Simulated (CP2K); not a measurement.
**AlHOF (SMILES [OH][Al][F]) at MNDO**

Aim: the vertical doublet–quartet gap of AlHOF at MNDO, from 2 runs. 

Program for the calculation: CP2K 2026.2.

3 further runs of the same task are left out: 2 that didn't finish, 1 set aside as unsound or not needed.

**1. The molecule**

The species is AlHOF (4 atoms), meant as a doublet with charge 0. As SMILES, `[OH][Al][F]`. The shape comes from GFN2-xTB, which is rough for such elements, and wasn't checked as a minimum.

Bond lengths: O1–Al2 1.654 Å, Al2–F3 1.689 Å, O1–H4 0.949 Å. Angles: O1–Al2–F3 169.8°, Al2–O1–H4 179.6°.

**2. The energy at MNDO**

molecule.inp

```
&FORCE_EVAL
    METHOD QS
    &DFT
        MULTIPLICITY 2
        SPIN_POLARIZED T
        &QS
            METHOD MNDO
            EPS_DEFAULT 1.0E-10
            &SE
                &COULOMB
                    CUTOFF [angstrom] 50
                    RC_RANGE [angstrom] 0
                &END COULOMB
                &EXCHANGE
                    CUTOFF [angstrom] 50
                    RC_RANGE [angstrom] 0
                &END EXCHANGE
            &END SE
        &END QS
        &POISSON
            PERIODIC NONE
            POISSON_SOLVER ANALYTIC
        &END POISSON
        &SCF
            SCF_GUESS ATOMIC
            EPS_SCF 1.0E-06
            MAX_SCF 100
            ADDED_MOS 2
            &DIAGONALIZATION
                ALGORITHM STANDARD
            &END DIAGONALIZATION
            &MIXING
                METHOD DIRECT_P_MIXING
                ALPHA 0.4
            &END MIXING
        &END SCF
        &PRINT
            &MOMENTS
                PERIODIC F
                REFERENCE COM
                MAX_MOMENT 1
            &END MOMENTS
            &MO ON
                ENERGIES T
                OCCUPATION_NUMBERS T
                NDIGITS 6
                &EACH
                    QS_SCF 0
                &END EACH
                ADD_LAST NUMERIC
            &END MO
            &HIRSHFELD OFF
            &END HIRSHFELD
        &END PRINT
    &END DFT
    &SUBSYS
        ! vacuum box
        &CELL
            ABC 10.1 11 10.2
            PERIODIC NONE
        &END CELL
        &COORD
            O     -0.506270     0.699430    -0.520320
            Al     0.224220    -0.460130     0.405330
            F      1.206280    -1.600630     1.172170
            H     -0.924230     1.361330    -1.057170
        &END COORD
        &TOPOLOGY
            &CENTER_COORDINATES
            &END CENTER_COORDINATES
        &END TOPOLOGY
    &END SUBSYS
&END FORCE_EVAL

&GLOBAL
    PROJECT molecule
    RUN_TYPE ENERGY
    PRINT_LEVEL MEDIUM
&END GLOBAL
```

On the command line:

```sh
$ OMP_NUM_THREADS=1 cp2k.psmp -i molecule.inp > molecule.out 2>&1
```

Log:

```text
CP2K| version string:                                       CP2K version 2026.2
 CP2K| Input file name                                              molecule.inp

 GLOBAL| Basis set file name                                           BASIS_SET
 GLOBAL| Potential file name                                           POTENTIAL
 GLOBAL| Coordinate file name                                      __STD_INPUT__
 GLOBAL| Method name                                                        CP2K
 GLOBAL| Project name                                                   molecule
 GLOBAL| Run type                                                         ENERGY
 GLOBAL| FFT library                                                       FFTW3
 GLOBAL| Diagonalization library                                       ScaLAPACK
 GLOBAL| Global print level                                               MEDIUM
 GLOBAL| Total number of message passing processes                             1
 GLOBAL| Number of threads for this process                                    1
 GLOBAL| CPU model name                                 Intel(R) Xeon(R) 6975P-C

 CELL| Volume [angstrom^3]:                                          1133.220000
 CELL| Vector a [angstrom]:      10.100     0.000     0.000   |a| =    10.100000
 CELL| Vector b [angstrom]:       0.000    11.000     0.000   |b| =    11.000000
 CELL| Vector c [angstrom]:       0.000     0.000    10.200   |c| =    10.200000
 CELL| Angle (b,c), alpha [degree]:                                    90.000000
 CELL| Angle (a,c), beta  [degree]:                                    90.000000
 CELL| Angle (a,b), gamma [degree]:                                    90.000000
 CELL| Numerically orthorhombic:                                             YES
 CELL| Periodicity                                                          NONE

 GENERATE|  Preliminary Number of Bonds generated:                             0
 GENERATE|  Achieved consistency in connectivity generation.

                                   2008 - 2015

 SEMIEMPIRICAL|                             Coulomb Integral cutoff/taper values
 SEMIEMPIRICAL| Cutoff [a.u.]                                             94.486
 SEMIEMPIRICAL| Taper  [a.u.]                                             94.486
 SEMIEMPIRICAL| Range  [a.u.]                                              0.000

 SEMIEMPIRICAL|                            Exchange Integral cutoff/taper values
 SEMIEMPIRICAL| Cutoff [a.u.]                                             94.486
 SEMIEMPIRICAL| Taper  [a.u.]                                             94.486
 SEMIEMPIRICAL| Range  [a.u.]                                              0.000

 ATOMIC KIND INFORMATION

  1. Atomic kind: O                                     Number of atoms:       1

     Orbital Basis Set                                             Oxygen_STO-6G

       Number of orbital shell sets:                                           2
       Number of orbital shells:                                               2
       Number of primitive Cartesian functions:                               12
       Number of Cartesian basis functions:                                    4
       Number of spherical basis functions:                                    4
       Norm type:                                                              2

     AE Potential information for                                         Oxygen
       Gaussian exponent of the core charge distribution:               3.753049
       Electronic configuration (s p d ...):                       2   4   0   0

  2. Atomic kind: Al                                    Number of atoms:       1

     Orbital Basis Set                                          Aluminium_STO-6G

       Number of orbital shell sets:                                           2
       Number of orbital shells:                                               2
       Number of primitive Cartesian functions:                               12
       Number of Cartesian basis functions:                                    4
       Number of spherical basis functions:                                    4
       Norm type:                                                              2

     AE Potential information for                                      Aluminium
       Gaussian exponent of the core charge distribution:               1.436369
       Electronic configuration (s p d ...):                       2   1   0   0

  3. Atomic kind: F                                     Number of atoms:       1

     Orbital Basis Set                                           Fluorine_STO-6G

       Number of orbital shell sets:                                           2
       Number of orbital shells:                                               2
       Number of primitive Cartesian functions:                               12
       Number of Cartesian basis functions:                                    4
       Number of spherical basis functions:                                    4
       Norm type:                                                              2

     AE Potential information for                                       Fluorine
       Gaussian exponent of the core charge distribution:               3.858025
       Electronic configuration (s p d ...):                       2   5   0   0

  4. Atomic kind: H                                     Number of atoms:       1

     Orbital Basis Set                                           Hydrogen_STO-6G

       Number of orbital shell sets:                                           1
       Number of orbital shells:                                               1
       Number of primitive Cartesian functions:                                6
       Number of Cartesian basis functions:                                    1
       Number of spherical basis functions:                                    1
       Norm type:                                                              2

     AE Potential information for                                       Hydrogen
       Gaussian exponent of the core charge distribution:              12.500000
       Electronic configuration (s p d ...):                       1   0   0   0

 MOLECULE KIND INFORMATION

 All atoms are their own molecule, skipping detailed information

 TOTAL NUMBERS AND MAXIMUM NUMBERS

  Total number of            - Atomic kinds:                                   4
                             - Atoms:                                          4
                             - Shell sets:                                     7
                             - Shells:                                         7
                             - Primitive Cartesian functions:                 42
                             - Cartesian basis functions:                     13
                             - Spherical basis functions:                     13

  Maximum angular momentum of the orbital basis functions:                     1

 MODULE QUICKSTEP: ATOMIC COORDINATES IN ANGSTROM

   Atom Kind Element         X             Y             Z       Z(eff)     Mass
      1    1 O     8      4.402705      6.319080      4.522180   6.0000  15.9994
      2    2 Al   13      5.133195      5.159520      5.447830   3.0000  26.9815
      3    3 F     9      6.115255      4.019020      6.214670   7.0000  18.9984
      4    4 H     1      3.984745      6.980980      3.985330   1.0000   1.0079

 SCF PARAMETERS         Density guess:                                    ATOMIC
                        --------------------------------------------------------
                        max_scf:                                             100
                        max_scf_history:                                       0
                        max_diis:                                              4
                        --------------------------------------------------------
                        eps_scf:                                        1.00E-06
                        eps_scf_history:                                0.00E+00
                        eps_diis:                                       1.00E-01
                        eps_eigval:                                     1.00E-05
                        --------------------------------------------------------
                        level_shift [a.u.]:                             0.000000
                        added MOs                                         2    2
                        --------------------------------------------------------
                        Mixing method:                           DIRECT_P_MIXING
                        --------------------------------------------------------
                        No outer SCF

 PW_GRID| Information for grid number                                          1
 PW_GRID| Cutoff [a.u.]                                                      1.0
 PW_GRID| spherical cutoff:                                                   NO
 PW_GRID|   Bounds   1             -4       4                Points:           9
 PW_GRID|   Bounds   2             -4       4                Points:           9
 PW_GRID|   Bounds   3             -4       4                Points:           9
 PW_GRID| Volume element (a.u.^3)   10.49         Volume (a.u.^3)      7647.3477
 PW_GRID| Grid span                                                    FULLSPACE

 POISSON| Solver                                                        ANALYTIC
 POISSON| Periodicity                                                       NONE

 Extrapolation method: initial_guess

 Spin 1

 Number of electrons:                                                          9
 Number of occupied orbitals:                                                  9
 Number of molecular orbitals:                                                11

 Spin 2

 Number of electrons:                                                          8
 Number of occupied orbitals:                                                  8
 Number of molecular orbitals:                                                10

 Number of orbital functions:                                                 13
 Number of independent orbital functions:                                     13

 SCF WAVEFUNCTION OPTIMIZATION

  Step     Update method      Time    Convergence         Total energy    Change
  ------------------------------------------------------------------------------
     1 P_Mix/Diag. 0.40E+00    0.0     0.58609858       -28.7933232836 -2.88E+01
     2 P_Mix/Diag. 0.40E+00    0.0     0.35921612       -29.8553575437 -1.06E+00
     3 P_Mix/Diag. 0.40E+00    0.0     0.21663372       -30.5741143159 -7.19E-01
     4 P_Mix/Diag. 0.40E+00    0.0     0.12966959       -31.0388172930 -4.65E-01
     5 P_Mix/Diag. 0.40E+00    0.0     0.07700733       -31.3315431848 -2.93E-01
     6 DIIS/Diag.  0.41E-02    0.0     0.04174852       -31.5130905696 -1.82E-01
     7 DIIS/Diag.  0.11E-02    0.0     0.00106840       -31.7976753000 -2.85E-01
     8 DIIS/Diag.  0.12E-02    0.0     0.01118778       -31.7976616905  1.36E-05
     9 DIIS/Diag.  0.25E-02    0.0     0.01541771       -31.7974749082  1.87E-04
    10 DIIS/Diag.  0.14E-02    0.0     0.00512520       -31.7976593898 -1.84E-04
    11 DIIS/Diag.  0.40E-03    0.0     0.00466852       -31.7977251045 -6.57E-05
    12 DIIS/Diag.  0.89E-04    0.0     0.00072034       -31.7977352806 -1.02E-05
    13 DIIS/Diag.  0.33E-04    0.0     0.00025363       -31.7977357333 -4.53E-07
    14 DIIS/Diag.  0.85E-05    0.0     0.00008845       -31.7977358017 -6.84E-08
    15 DIIS/Diag.  0.20E-05    0.0     0.00001667       -31.7977358060 -4.29E-09
    16 DIIS/Diag.  0.74E-06    0.0     0.00000503       -31.7977358062 -1.72E-10
    17 DIIS/Diag.  0.22E-06    0.0     0.00000062       -31.7977358062 -2.19E-11

  *** SCF run converged in    17 steps ***

  Core-core repulsion energy [eV]:                            558.26786820328630
  Core Hamiltonian energy [eV]:                             -1491.52403062245457
  Two-electron integral energy [eV]:                          135.99153525361126
  Electronic energy [eV]:                                   -1423.52826299564913

  Total energy [eV]:                                         -865.26039479236283

  Atomic reference energy [eV]:                               860.05087409690248
  Heat of formation [kcal/mol]:                              -120.13441069715577

 MO| ALPHA EIGENVALUES AND OCCUPATION NUMBERS
 MO|
 MO|  Index      Eigenvalue [a.u.]        Eigenvalue [eV]             Occupation
 MO|      1              -1.505663             -40.971168               1.000000
 MO|      2              -1.390834             -37.846526               1.000000
 MO|      3              -0.676099             -18.397584               1.000000
 MO|      4              -0.539923             -14.692049               1.000000
 MO|      5              -0.502201             -13.665575               1.000000
 MO|      6              -0.501959             -13.658986               1.000000
 MO|      7              -0.426631             -11.609229               1.000000
 MO|      8              -0.425476             -11.577793               1.000000
 MO|      9              -0.252280              -6.864876               1.000000
 MO|     10               0.043416               1.181420               0.000000
 MO|     11               0.049753               1.353859               0.000000
 MO| Sum:                                                               9.000000
 MO| E(Fermi):           -0.252280 a.u.         -6.864876 eV
 MO| Band gap:            0.295696 a.u.          8.046296 eV

 MO| BETA EIGENVALUES AND OCCUPATION NUMBERS
 MO|
 MO|  Index      Eigenvalue [a.u.]        Eigenvalue [eV]             Occupation
 MO|      1              -1.483682             -40.373035               1.000000
 MO|      2              -1.376601             -37.459231               1.000000
 MO|      3              -0.659118             -17.935505               1.000000
 MO|      4              -0.516348             -14.050553               1.000000
 MO|      5              -0.495374             -13.479825               1.000000
 MO|      6              -0.494393             -13.453115               1.000000
 MO|      7              -0.416175             -11.324707               1.000000
 MO|      8              -0.415858             -11.316071               1.000000
 MO|      9               0.036057               0.981149               0.000000
 MO|     10               0.062508               1.700941               0.000000
 MO| Sum:                                                               8.000000
 MO| E(Fermi):           -0.415858 a.u.        -11.316071 eV
 MO| Band gap:            0.451915 a.u.         12.297220 eV

 POPULATION ANALYSIS

 # Atom  Element  Kind  Atomic population (alpha,beta)   Net charge  Spin moment
      1     O        1           3.359937     3.260502    -0.620439     0.099435
      2     Al       2           1.425129     0.700709     0.874162     0.724420
      3     F        3           3.802821     3.675254    -0.478075     0.127567
      4     H        4           0.412113     0.363535     0.224352     0.048577
 # Total charge and spin         9.000000     8.000000     0.000000

 SE_DIPOLE| Dipole type                                             non-periodic
 SE_DIPOLE| Moment [a.u.]           0.25304690      -0.64263870       0.60341004
 SE_DIPOLE| Moment [Debye]          0.64318100      -1.63342448       1.53371519
 SE_DIPOLE| Derivative [a.u.]       0.00000000       0.00000000       0.00000000

 ENERGY| Total FORCE_EVAL ( QS ) energy [hartree]            -31.797735806218007

 MEMORY| Estimated peak process memory [MiB]                                 187

 -------------------------------------------------------------------------------
 ----                             MULTIGRID INFO                            ----
 -------------------------------------------------------------------------------
 total grid count     :          1806              cutoff [a.u.]            1.00

 -------------------------------------------------------------------------------
 -                                                                             -
 -                                T I M I N G                                  -
 -                                                                             -
 -------------------------------------------------------------------------------
 SUBROUTINE                       CALLS  ASD         SELF TIME        TOTAL TIME
                                MAXIMUM       AVERAGE  MAXIMUM  AVERAGE  MAXIMUM
 CP2K                                 1  1.0    0.004    0.004    0.061    0.061
 qs_energies                          1  2.0    0.000    0.000    0.051    0.051
 scf_env_do_scf                       1  3.0    0.000    0.000    0.049    0.049
 scf_env_do_scf_inner_loop           17  4.0    0.001    0.001    0.049    0.049
 qs_scf_new_mos                      17  5.0    0.000    0.000    0.039    0.039
 calculate_dm_sparse                 34  6.0    0.000    0.000    0.023    0.023
 cp_dbcsr_plus_fm_fm_t               34  7.0    0.000    0.000    0.023    0.023
 dbcsr_multiply_generic              34  8.0    0.001    0.001    0.017    0.017
 make_m2s                            68  9.0    0.001    0.001    0.010    0.010
 qs_ks_update_qs_env                 17  5.0    0.000    0.000    0.008    0.008
 rebuild_ks_matrix                   17  6.0    0.000    0.000    0.008    0.008
 build_se_fock_matrix                17  7.0    0.000    0.000    0.008    0.008
 build_fock_matrix_coulomb           17  8.0    0.001    0.001    0.006    0.006
 dbcsr_complete_redistribute        102  8.3    0.002    0.002    0.006    0.006
 eigensolver_simple                  34  6.0    0.001    0.001    0.006    0.006
 -------------------------------------------------------------------------------

 -------------------------------------------------------------------------------
```

It took 1.1 s on 1 thread of Intel Xeon 6975P-C (Granite Rapids), shared host; peak memory 0.18 GiB.

[end of part 1 of 2]
